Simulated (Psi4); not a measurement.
# [HF2]− (SMILES F[H-]F), run twice

Wanted: the charge distribution of [HF2]−, r2SCAN50/def2-SVPD (ZORA, IEF-PCM water).

Program for the calculation: Psi4 1.11.

5 further runs of the same task are left out: 5 set aside as unsound or not needed.

### 1 The molecule

[HF2]− has 3 atoms, charge -1, and is taken as a singlet. SMILES: `F[H-]F`. The shape is that of a PBE0-D4/def2-TZVPD optimisation.

A long bond or contact: F1–H2 1.143 Å.

### 2 Try one

The input, f2h.py:

```python
import psi4

psi4.set_memory(1600000000)
psi4.set_num_threads(1)
psi4.core.set_output_file('f2h.out', False)

m = psi4.geometry("""
-1 2
F     -0.973200     0.344400    -0.491000
H      0.000000     0.000000     0.000000
F      0.973200    -0.344400     0.491000
symmetry c1
""")

options = {'scf_type': 'direct', 'relativistic': 'zora', 'pcm': True}
psi4.set_options(options)
psi4.pcm_helper("""
  Units = Angstrom
  Medium {
    SolverType = IEFPCM
    Solvent = Water
  }
  Cavity {
    Type = GePol
    RadiiSet = UFF
    Scaling = False
    Area = 0.4
    Mode = Implicit
  }
""")

energy_value, wavefunction = psi4.energy('r2scan50/def2-SVPD', return_wfn=True)
psi4.oeprop(wavefunction, 'MULLIKEN_CHARGES', 'MULTIPOLE(3)')
print('E =', round(energy_value, 9))
```

The run is started by

```console
$ python f2h.py
```

stdout:

```text
qcelemental.exceptions.ValidationError: Inconsistent or unspecified chg/mult: sys chg: None, frag chg: [-1.0], sys mult: None, frag mult: [2]
```

It took 0.86 s on 1 thread of Intel Xeon Platinum 8488C (Sapphire Rapids), shared host; peak memory 0.13 GiB.

### 3 Diagnosis

The input was rejected.

The telling line is `qcelemental.exceptions.ValidationError: Inconsistent or unspecified chg/mult: sys chg: None, frag chg: [-1.0], sys mult: None, frag mult: [2]`. Cause: the spin state typed doesn't suit the molecule. To mend it: multiplicity 1 in place of 2.

### 4 The mended input

The input, calc.py:

```python
import psi4

psi4.set_memory('1600 MB')
psi4.set_num_threads(1)
psi4.core.set_output_file('run.log', False)

geom = psi4.geometry("""
-1 1
F     -0.973200     0.344400    -0.491000
H      0.000000     0.000000     0.000000
F      0.973200    -0.344400     0.491000
symmetry c1
""")

options = {'scf_type': 'direct', 'relativistic': 'zora', 'pcm': True}
psi4.set_options(options)
psi4.pcm_helper("""
  Units = Angstrom
  Medium {
    SolverType = IEFPCM
    Solvent = Water
  }
  Cavity {
    Type = GePol
    RadiiSet = UFF
    Scaling = False
    Area = 0.4
    Mode = Implicit
  }
""")

result, w = psi4.energy('r2scan50/def2-SVPD', molecule=geom, return_wfn=True)
psi4.oeprop(w, 'MULLIKEN_CHARGES', 'MULTIPOLE(3)')
print(f'r2scan50/def2-SVPD energy: {result:.10f} Eh')
```

The run is started by

```console
$ python calc.py
```

run.log:

```text
[...]
  Running in c1 symmetry.
[...]
  Nuclear repulsion =   27.080125616906713
[...]
  Multiplicity = 1
[...]
  Nalpha       = 10
  Nbeta        = 10
[...]
    Number of basis functions: 54
[...]
   @DF-RKS iter   1:  -200.33095559390742   -7.30794e-01   1.11968e-02 DIIS/ADIIS
[...]
   @RKS iter   8:  -200.45795673270035   -9.30623e-09   4.48788e-07 DIIS
[...]
    Orbital Energies [Eh]
    ---------------------
    Doubly Occupied:
       1A    -25.351003     2A    -25.350907     3A     -1.266420
       4A     -1.219127     5A     -0.585755     6A     -0.452123
       7A     -0.452123     8A     -0.426937     9A     -0.426937
      10A     -0.418621
[...]
  @RKS Final Energy:  -200.45795673270035
   => Energetics <=
    Nuclear Repulsion Energy =             27.0801256169067130
    One-Electron Energy =                -340.4438054445262196
    Two-Electron Energy =                 124.0934281377009540
    DFT Exchange-Correlation Energy =     -11.0715285492280096
    Empirical Dispersion Energy =           0.0000000000000000
    VV10 Nonlocal Energy =                  0.0000000000000000
    PCM Polarization Energy =              -0.1161764935537569
    Total Energy =                       -200.4579567327003531
[...]
 Multipole Moments:
 ------------------------------------------------------------------------------------
     Multipole            Electronic (a.u.)      Nuclear  (a.u.)        Total (a.u.)
 ------------------------------------------------------------------------------------
 L = 1.  Multiply by 2.5417464519 to convert [e a0] to [Debye]
 Dipole X            :          0.0000000            0.0000000            0.0000000
 Dipole Y            :         -0.0000000            0.0000000           -0.0000000
 Dipole Z            :         -0.0000000            0.0000000           -0.0000000
 Magnitude           :                                                    0.0000000
 L = 2.  Multiply by 1.3450342976 to convert [e a0^2] to [Debye ang]
 Quadrupole XX       :        -99.9411514           84.0006967          -15.9404547
 Quadrupole XY       :          0.0000000           -0.0000000            0.0000000
[...]
  Mulliken Charges: (a.u.)
   Center  Symbol    Alpha    Beta     Spin     Total
       1     F     4.85013  4.85013  0.00000 -0.70027
       2     H     0.29973  0.29973  0.00000  0.40053
       3     F     4.85013  4.85013  0.00000 -0.70027
   Total alpha = 10.00000, Total beta = 10.00000, Total charge = -1.00000
```

On the terminal:

```text
r2scan50/def2-SVPD energy: -200.4579567327 Eh
```

Wall time 7.2 s (1 thread of Intel Xeon Platinum 8488C (Sapphire Rapids), shared host); peak memory 0.57 GiB.

Atomic charges (e):

```csv
atom,Mulliken
F1,-0.700
H2,+0.401
F3,-0.700
```

### 5 Outcome

Level: r2SCAN50/def2-SVPD (ZORA, IEF-PCM water).

| quantity | value |
| --- | --- |
| total energy | -200.45796 Eh |
| HOMO energy | -11.39 eV |
| LUMO energy | 3.96 eV |
| HOMO–LUMO gap (to an unbound level, set by the basis) | 15.35 eV |
| solvent term in the energy | -305.0 kJ/mol |

Mulliken charges run from -0.70 on F1 to +0.40 on H2; in a basis this large or diffuse they mean little.
